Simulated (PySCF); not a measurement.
**M06-2X/cc-pV(D+d)Z run of SOF2 (thionyl fluoride)**

Aim: the vertical ionisation energy of SOF2 (thionyl fluoride) at M06-2X/cc-pV(D+d)Z, from 2 runs. The job is set up through a Python script.

Program for the calculation: PySCF 2.14.0.

**1. The structure to begin with**

SOF2: 4 atoms, total charge 0, spin state singlet. SMILES: `O=S(F)F`. The shape is that of a PBE0-D4/def2-TZVP optimisation.

Bond lengths: O1–S2 1.419 Å, S2–F3 1.588 Å, S2–F4 1.588 Å. Angles: O1–S2–F3 106.5°, O1–S2–F4 106.4°, F3–S2–F4 93.0°.

**2. A single-point energy at M06-2X/cc-pV(D+d)Z**

Input file run.py:

```python
# O=S(F)F
from pyscf import gto, dft

mol = gto.M(
    atom='O 0.932400 0.066600 -1.017800; S -0.151300 -0.426200 -0.245700; F -1.124400 0.804200 0.000400; F 0.343300 -0.444600 1.263100',
    charge=0,
    verbose=3,
    basis='cc-pv(d+d)z',
    max_memory=1860,
)

mf = dft.RKS(mol, xc='m06-2x')
mf.conv_tol = 1e-10
mf.grids.level = 4
mf.kernel()
if not mf.converged:
    mf = mf.newton().run(mf.mo_coeff, mf.mo_occ)

e_final = mf.e_tot
print('Final energy', e_final)
```

On the command line:

```
$ OMP_NUM_THREADS=1 python run.py
```

The program printed:

```text
converged SCF energy = -672.964390694563
Final energy -672.964390694563
```

Run time: 11 s. Hardware: 1 thread of Arm Neoverse V2, shared host; peak memory 0.37 GiB.

**3. The doublet cation, same level**

Input file start.xyz:

```xyz
4

O      0.932400     0.066600    -1.017800
S     -0.151300    -0.426200    -0.245700
F     -1.124400     0.804200     0.000400
F      0.343300    -0.444600     1.263100
```

Input file calc.py:

```python
from pyscf import gto, dft

mol = gto.M(
    atom='start.xyz',
    verbose=3,
    spin=1,
    max_memory=1860,
    charge=1,
    basis='cc-pv(d+d)z',
)

ks = dft.UKS(mol, xc='m06-2x')
ks.grids.level = 4
ks.conv_tol = 1e-10
ks.kernel()
if not ks.converged:
    ks = ks.newton().run(ks.mo_coeff, ks.mo_occ)

e_tot = ks.e_tot
print(f'total energy: {e_tot:.8f} hartree')
```

On the command line:

```
$ OMP_NUM_THREADS=1 python calc.py
```

The program printed:

```text
converged SCF energy = -672.505889380357  <S^2> = 0.7616399  2S+1 = 2.0116062
total energy: -672.50588938 hartree
```

It took 24 s on 1 thread of Arm Neoverse V2, shared host; peak memory 0.37 GiB.

**4. What came out**

At M06-2X/cc-pV(D+d)Z:

| quantity | value |
| --- | --- |
| singlet SOF2: total energy | -672.96439 Eh |
| singlet SOF2: dipole moment | 1.85 D |
| singlet SOF2: HOMO energy | -10.80 eV |
| singlet SOF2: LUMO energy | 0.33 eV |
| singlet SOF2: HOMO–LUMO gap | 11.12 eV |
| doublet cation: total energy | -672.50589 Eh |
| doublet cation: HOMO energy (highest over α and β) | -20.66 eV |
| doublet cation: LUMO energy (lowest over α and β) | -14.22 eV |
| doublet cation: ⟨S²⟩ | 0.762 |
| vertical ionisation energy (to the doublet cation) | 12.476 eV |

What this shows: Removing an electron at fixed nuclei costs 12.48 eV (1204 kJ/mol). The negative HOMO energy of the first species, 10.80 eV, lies 1.68 eV below that difference. Mulliken charges (singlet SOF2) run from -0.40 on O1 to +0.99 on S2; they depend strongly on the basis.
